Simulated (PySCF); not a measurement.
Species: N-methylacrylamide, C4H7NO.
Z-matrix (Å and degrees, GFN2-xTB geometry), rows numbered from 1:
```
C 
C   1  1.3239
C   2  1.4858  1  120.80
O   3  1.2155  2  123.50  1     0.05
N   3  1.3572  2  113.82  1   180.00
C   5  1.4407  3  122.57  2   179.90
H   1  1.0779  2  119.57  3     0.03
H   1  1.0765  2  122.82  3   179.98
H   2  1.0818  1  121.94  3   179.89
H   5  1.0070  3  119.80  2     0.10
H   6  1.0922  5  110.85  3   119.85
H   6  1.0891  5  107.21  3     0.53
H   6  1.0923  5  110.84  3  -118.77
```

Vertical excitations from PySCF (density fitting, frozen core in the response, grid level 2 and gas phase unless stated; continuum runs use non-equilibrium linear response for the excitations) on a GFN2-xTB geometry. Reference run:

```
                                   settings    S1, eV (f)    S2, eV (f)    S3, eV (f)    S4, eV (f)    S5, eV (f)    S6, eV (f)  T1, eV (Tamm–Dancoff)  mean α (au)
CAM-B3LYP/def2-SVPD, full TDDFT, 8 singlets  4.95 (0.000)  6.07 (0.097)  6.66 (0.459)  6.72 (0.000)  7.37 (0.023)  7.65 (0.009)                   4.01         62.1
```

Task: What do these settings give: PBE0/IGLO-II, IEF-PCM chloroform, TDA, 6 singlets?

Result: 
| settings | S1, eV (f) | S2, eV (f) | S3, eV (f) | S4, eV (f) | S5, eV (f) | S6, eV (f) | T1, eV (Tamm–Dancoff) | mean α (au) |
| --- | --- | --- | --- | --- | --- | --- | --- | --- |
| PBE0/IGLO-II, IEF-PCM chloroform, TDA, 6 singlets | 4.92 (0.000) | 5.74 (0.192) | 6.83 (0.646) | 7.36 (0.001) | 7.72 (0.001) | 7.96 (0.007) | 3.98 | 68.4 |

S1 moves by -0.03 eV; functional, basis, environment and response scheme change together, so the shift can't be laid on one. States are counted by energy in each run and needn't keep their character from row to row.

Task: Which orbital pairs make up S1 in each run, and how does it sit against the orbital gap?

Result: 
```json
{"settings": "CAM-B3LYP/def2-SVPD, full TDDFT, 8 singlets", "S1 configurations (weight)": "H−1→L 0.94", "S1 (eV)": "4.95", "orbital gap (eV)": "8.92", "S1 − gap (eV)": "-3.97"}
{"settings": "PBE0/IGLO-II, IEF-PCM chloroform, TDA, 6 singlets", "S1 configurations (weight)": "H−1→L 0.98", "S1 (eV)": "4.92", "orbital gap (eV)": "6.37", "S1 − gap (eV)": "-1.45"}
```

The species at its GFN2-xTB geometry (one conformer only).

Run times: of two timed runs behind this (inputs of 13 atoms), the shorter took 11 s of wall time and the longer 19 s, on one thread of AMD EPYC 9R14 (where recorded). For example: TDDFT CAM-B3LYP/def2-SVPD, 19 s. Some hosts were shared, so the times are rough.
